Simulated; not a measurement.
Input (r2SCAN/def2-TZVP):

Input:
```yaml
crystal:
  periodic: [false, false, false]
  atoms:
    - {symbol: C, position_ang: [-0.00000000, -0.00000000, 0.00000000]}
    - {symbol: C, position_ang: [-0.00517784, -0.00003491, 1.30012584]}
    - {symbol: C, position_ang: [0.00517784, 0.00003491, -1.30012584]}
    - {symbol: H, position_ang: [-0.01084802, 0.92621741, 1.86315371]}
    - {symbol: H, position_ang: [-0.00399217, -0.92631746, 1.86313127]}
    - {symbol: H, position_ang: [0.93368018, 0.00347788, -1.85945350]}
    - {symbol: H, position_ang: [-0.91884000, -0.00337783, -1.86683148]}
basis:
  gaussian:
    orbitals: def2-TZVP
hamiltonian:
  xc: {name: r2SCAN}
relax: {f_tol: 0.003, max_steps: 100}
```

End of the output:

```
mean field -3173.49684908 eV, -116.6238581302 hartree, gradient 2.2e-5 eV, S^2 0.000000; 0 other end points of the search recorded, 0 dependent functions left out
the calculation of the forces begins
reference -3173.49685877 eV, -116.6238584865 hartree; 11, 11 occupied and 106, 106 virtual orbitals, 716 factors
relax step   1: F+E_penalty+E_count = -3173.49684908 eV  Δ(F+E_penalty+E_count) = +0.000e0 eV  max|allowed force component| = 4.772e-2 eV/Å  Δτ_max = 0.0000 Å  (30 SCF iters, accepted)
these checks for a lower state are left out or cut short: starts, cluster_reference, orbital_swaps, neighbouring_geometries, increment
integrals: 0.03 GiB planned
716 factors; their error is unknown
mean field: 0.30 GiB planned
mean field -3173.49702947 eV, -116.6238647594 hartree, gradient 1.2e-5 eV, S^2 0.000000; 0 other end points of the search recorded, 0 dependent functions left out
the calculation of the forces begins
reference -3173.49703916 eV, -116.6238651157 hartree; 11, 11 occupied and 106, 106 virtual orbitals, 716 factors
relax step   2: F+E_penalty+E_count = -3173.49702947 eV  Δ(F+E_penalty+E_count) = -1.804e-4 eV  max|allowed force component| = 1.371e-2 eV/Å  Δτ_max = 0.0013 Å  (33 SCF iters, accepted)
these checks for a lower state are left out or cut short: starts, cluster_reference, orbital_swaps, neighbouring_geometries, increment
integrals: 0.03 GiB planned
716 factors; their error is unknown
mean field: 0.30 GiB planned
mean field evaluation 32: about -3173.4970 eV, gradient 8.4e-6 eV
mean field -3173.49704611 eV, -116.6238653711 hartree, gradient 1.2e-5 eV, S^2 0.000000; 0 other end points of the search recorded, 0 dependent functions left out
the calculation of the forces begins
reference -3173.49705581 eV, -116.6238657275 hartree; 11, 11 occupied and 106, 106 virtual orbitals, 716 factors
relax step   3: F+E_penalty+E_count = -3173.49704611 eV  Δ(F+E_penalty+E_count) = -1.665e-5 eV  max|allowed force component| = 3.613e-3 eV/Å  Δτ_max = 0.0006 Å  (33 SCF iters, accepted)
these checks for a lower state are left out or cut short: starts, cluster_reference, orbital_swaps, neighbouring_geometries, increment
integrals: 0.03 GiB planned
716 factors; their error is unknown
mean field: 0.30 GiB planned
mean field -3173.49704677 eV, -116.6238653951 hartree, gradient 1.2e-5 eV, S^2 0.000000; 0 other end points of the search recorded, 0 dependent functions left out
the calculation of the forces begins
reference -3173.49705646 eV, -116.6238657515 hartree; 11, 11 occupied and 106, 106 virtual orbitals, 716 factors
relax step   4: F+E_penalty+E_count = -3173.49704677 eV  Δ(F+E_penalty+E_count) = -6.536e-7 eV  max|allowed force component| = 1.374e-3 eV/Å  Δτ_max = 0.0002 Å  (34 SCF iters, accepted)
integrals: 0.03 GiB planned
716 factors; their error is unknown
mean field: 0.30 GiB planned
mean field evaluation 64: about -3173.4970 eV, gradient 1.1e-3 eV
mean field -3173.49704677 eV, -116.6238653951 hartree, gradient 1.2e-5 eV, S^2 0.000000; 1 other end points of the search recorded, 0 dependent functions left out
the calculation of the forces begins
reference -3173.49705646 eV, -116.6238657515 hartree; 11, 11 occupied and 106, 106 virtual orbitals, 716 factors
Total energy: -3173.49705646 eV, -116.6238657515 hartree
Atom 0 at    -0.000000    -0.000000     0.000000 Å, force    -0.000000    -0.000000    -0.000000 eV/Å
Atom 1 at    -0.005181    -0.000035     1.300857 Å, force     0.000005     0.000000    -0.001374 eV/Å
Atom 2 at     0.005181     0.000035    -1.300857 Å, force    -0.000005    -0.000000     0.001374 eV/Å
Atom 3 at    -0.010856     0.928048     1.863535 Å, force    -0.000006     0.000860     0.000685 eV/Å
Atom 4 at    -0.003987    -0.928148     1.863513 Å, force     0.000000    -0.000861     0.000685 eV/Å
Atom 5 at     0.935512     0.003485    -1.859828 Å, force     0.000863     0.000003    -0.000681 eV/Å
Atom 6 at    -0.920669    -0.003385    -1.867220 Å, force    -0.000858    -0.000003    -0.000688 eV/Å
Dipole moment:    -0.000000    -0.000000     0.000000 e Å
```
